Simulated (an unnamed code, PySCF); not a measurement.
This unnamed-code input computes a CAM-B3LYP/def2-TZVPD energy for BCl3 in an excited triplet state at a pyramidal geometry (the ground state is a planar singlet):

Unnamed-code input:
```yaml
crystal:
  periodic: [false, false, false]
  atoms:
    - {symbol: B, position_ang: [0.58796144, 0.28727838, 0.11862470]}
    - {symbol: Cl, position_ang: [1.39300782, -0.91100787, -0.88783579]}
    - {symbol: Cl, position_ang: [-0.61998965, -0.34876974, 1.46410158]}
    - {symbol: Cl, position_ang: [-0.94594800, 1.17528397, -0.61115541]}
basis:
  gaussian:
    orbitals: def2-TZVPD
hamiltonian:
  xc: {name: CAM-B3LYP}
magnetization: {spin_polarized: true, initial_magnetization: 2}
output: {forces: true}
```

Q: Write the same calculation for PySCF and say what it gives.

A: 
```python
from pyscf import gto, scf, dft

mol = gto.M(
    atom='''
    B     0.58796144    0.28727838    0.11862470
    Cl    1.39300782   -0.91100787   -0.88783579
    Cl   -0.61998965   -0.34876974    1.46410158
    Cl   -0.94594800    1.17528397   -0.61115541
    ''',
    basis='def2-tzvpd',
    charge=0,
    spin=2,
    verbose=4,
)

mf = dft.UKS(mol, xc='camb3lyp').density_fit(auxbasis='def2-universal-jkfit')
mf.grids.level = 3
mf.conv_tol = 1e-9
mf.max_cycle = 100
mf.max_memory = 1500
mf.kernel()
if not mf.converged:
    mf = mf.newton()
    mf.kernel(mf.make_rdm1())
for _ in range(2):
    mo, _, stable, _ = mf.stability(return_status=True)
    if stable:
        break
    mf.kernel(mf.make_rdm1(mo, mf.mo_occ))
mf.analyze()
```
It gives -1405.46954 Eh, and the unnamed code -1405.46952 Eh, a difference of 0.02 mEh, from the treatment of integrals and grids.
